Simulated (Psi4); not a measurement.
# M06-2X/def2-SVPD run of C3H3N (E-propargylimine)

Aim: the energy change on altering one bond length of C3H3N (E-propargylimine) at M06-2X/def2-SVPD, from 2 runs. 

Program for the calculation: Psi4 1.11.

2 further runs of the same task are left out: 2 set aside as unsound or not needed.

### Step 1. Starting point

C3H3N has 7 atoms, charge 0, and is taken as a singlet. SMILES: `[H]/N=C/C#C`. Geometry: relaxed at PBE0-D4/def2-TZVP.

Bond lengths: N2–C3 1.269 Å, C3–C4 1.429 Å, C4–C5 1.201 Å, H1–N2 1.019 Å, C3–H6 1.096 Å, C5–H7 1.065 Å. Angles: N2–C3–C4 121.8°, C3–C4–C5 176.6°, N2–C3–H6 123.7°, C4–C3–H6 114.5°, H1–N2–C3 110.0°, C4–C5–H7 178.7°.

### Step 2. A single-point energy at M06-2X/def2-SVPD

input.in reads:

```
memory 2200 MB

molecule {
  0 1
  H      1.59060138    -3.80776035     2.27403973
  N      0.19445282    -2.89029831     1.31490923
  C      0.93845689    -0.70112619     0.68088722
  C     -0.64946107     0.99785098    -0.69031695
  C     -1.88275304     2.51745535    -1.84095229
  H      2.81803519     0.04856596     1.12342328
  H     -3.00935106     3.83535035    -2.86200911
  units bohr
  symmetry c1
}

set basis def2-SVPD
set puream true
set e_convergence 1e-09
set d_convergence 1e-08
set scf_type pk
set dft_radial_points 99
set dft_spherical_points 590

energy_value, wavefunction = energy('m06-2x', return_wfn=True)
oeprop(wavefunction, 'DIPOLE', 'MAYER_INDICES', 'WIBERG_LOWDIN_INDICES', title='M06-2X')
print_variables()
```

Launch:

```sh
$ psi4 -i input.in -o input.out -n 1
```

input.out:

```text
[...]
  Running in c1 symmetry.
[...]
  Nuclear repulsion =   90.453680149205283
[...]
  Multiplicity = 1
[...]
  Nalpha       = 14
  Nbeta        = 14
[...]
    Number of basis functions: 104
[...]
   @RKS iter   1:  -170.42476333933993   -5.66371e-01   5.17738e-03 ADIIS/DIIS
[...]
   @RKS iter  12:  -170.57752278739645   -4.97380e-12   4.11981e-09 DIIS
[...]
    Orbital Energies [Eh]
    ---------------------
    Doubly Occupied:
       1A    -14.771729     2A    -10.630720     3A    -10.573364
       4A    -10.569324     5A     -1.024277     6A     -0.861499
       7A     -0.745118     8A     -0.611329     9A     -0.600858
      10A     -0.539702    11A     -0.447140    12A     -0.364133
      13A     -0.353068    14A     -0.344613
[...]
  @RKS Final Energy:  -170.57752278739645
   => Energetics <=
    Nuclear Repulsion Energy =             90.4536801492052831
    One-Electron Energy =                -407.6461384974011253
    Two-Electron Energy =                 158.2330709070715784
    DFT Exchange-Correlation Energy =     -11.6181353462721866
    Empirical Dispersion Energy =           0.0000000000000000
    VV10 Nonlocal Energy =                  0.0000000000000000
    Total Energy =                       -170.5775227873964468
[...]
 Multipole Moments:
 ------------------------------------------------------------------------------------
     Multipole            Electronic (a.u.)      Nuclear  (a.u.)        Total (a.u.)
 ------------------------------------------------------------------------------------
 L = 1.  Multiply by 2.5417464519 to convert [e a0] to [Debye]
 Dipole X            :         -0.5127817            1.1142031            0.6014214
 Dipole Y            :          0.2607942            0.2280022            0.4887965
 Dipole Z            :         -0.3196557            0.3547933            0.0351375
 Magnitude           :                                                    0.7757992
[...]
```

It took 27 s on 1 thread of Intel Xeon 6975P-C (Granite Rapids), shared host; peak memory 1.1 GiB.

### Step 3. The distorted shape: energy and forces at M06-2X/def2-SVPD

c3h3n.inp reads:

```
memory 2200 mb

molecule geom {
  0 1
  H
  N 1 r2
  C 2 r3 1 a3
  C 3 r4 2 a4 1 d4
  C 4 r5 2 a5 1 d5
  H 3 r6 2 a6 1 d6
  H 5 r7 6 a7 3 d7

  r2 = 1.019391
  r3 = 1.268702
  a3 = 109.9768
  r4 = 1.428603
  a4 = 121.76474
  d4 = 179.99907
  r5 = 1.20138
  a5 = 156.22317
  d5 = 179.99244
  r6 = 1.096137
  a6 = 123.74976
  d6 = -0.00017
  r7 = 1.2245
  a7 = 161.10193
  d7 = -179.99554
  symmetry c1
  no_reorient
  no_com
}

set {
  puream               true
  e_convergence        1e-09
  d_convergence        1e-08
  scf_type             pk
  dft_radial_points    99
  dft_spherical_points 590
}

e_tot, wfn = gradient("m06-2x/def2-SVPD", return_wfn=True)
```

Launch:

```sh
$ psi4 -n 1 c3h3n.inp c3h3n.out
```

c3h3n.out:

```text
[...]
  Running in c1 symmetry.
[...]
  Nuclear repulsion =   89.902353542791587
[...]
  Multiplicity = 1
[...]
  Nalpha       = 14
  Nbeta        = 14
[...]
    Number of basis functions: 104
[...]
   @RKS iter   1:  -170.40256562495341   -5.89663e-01   5.29314e-03 ADIIS/DIIS
[...]
   @RKS iter  12:  -170.56470680850759   -5.45697e-12   4.39119e-09 DIIS
[...]
    Orbital Energies [Eh]
    ---------------------
    Doubly Occupied:
       1A    -14.770567     2A    -10.629776     3A    -10.583472
       4A    -10.568462     5A     -1.023165     6A     -0.858676
       7A     -0.740397     8A     -0.602051     9A     -0.575379
      10A     -0.532166    11A     -0.446029    12A     -0.362814
      13A     -0.351869    14A     -0.343257
[...]
  @RKS Final Energy:  -170.56470680850759
   => Energetics <=
    Nuclear Repulsion Energy =             89.9023535427915874
    One-Electron Energy =                -406.6339855820271509
    Two-Electron Energy =                 157.7621499018115969
    DFT Exchange-Correlation Energy =     -11.5952246710836135
    Empirical Dispersion Energy =           0.0000000000000000
    VV10 Nonlocal Energy =                  0.0000000000000000
    Total Energy =                       -170.5647068085075944
[...]
 Multipole Moments:
 ------------------------------------------------------------------------------------
     Multipole            Electronic (a.u.)      Nuclear  (a.u.)        Total (a.u.)
 ------------------------------------------------------------------------------------
 L = 1.  Multiply by 2.5417464519 to convert [e a0] to [Debye]
 Dipole X            :         -0.0000423            0.0000705            0.0000282
 Dipole Y            :          0.0780108           -0.8419793           -0.7639684
 Dipole Z            :          0.5935112           -0.7385526           -0.1450415
 Magnitude           :                                                    0.7776148
[...]
  -Total Gradient:
     Atom            X                  Y                   Z
    ------   -----------------  -----------------  -----------------
       1        0.000000312669    -0.001320344194     0.001570602694
       2       -0.000000031436    -0.000530104309     0.001147935802
       3        0.000000524630    -0.002909119005     0.006430016281
       4       -0.000001077728    -0.001859430671     0.004661452621
       5       -0.000004845755     0.023413879009    -0.093143400124
       6        0.000000169824     0.002179300836     0.003174952538
       7        0.000004946695    -0.018999296342     0.076170715277
[...]
```

Run time: 32 s. Hardware: 1 thread of Intel Xeon 6975P-C (Granite Rapids), shared host; peak memory 1.1 GiB.

### Step 4. What came out

Level: M06-2X/def2-SVPD.

| quantity | value |
| --- | --- |
| first shape: total energy | -170.57752 Eh |
| first shape: dipole moment | 1.97 D |
| first shape: HOMO energy | -9.38 eV |
| first shape: LUMO energy | -0.57 eV |
| first shape: HOMO–LUMO gap | 8.81 eV |
| distorted shape: total energy | -170.56471 Eh |
| distorted shape: dipole moment | 1.98 D |
| distorted shape: HOMO energy | -9.34 eV |
| distorted shape: LUMO energy | -0.53 eV |
| distorted shape: HOMO–LUMO gap | 8.81 eV |
| distorted shape: largest force on an atom | 4.939 eV/Å |
| energy change with the C5–H7 bond stretched from 1.065 to 1.224 Å | 0.349 eV |

**Reading.** With the C5–H7 bond stretched from 1.065 to 1.224 Å the energy rises by 0.35 eV (33.6 kJ/mol). The first shape isn't relaxed at this level, so the change isn't measured from a minimum.
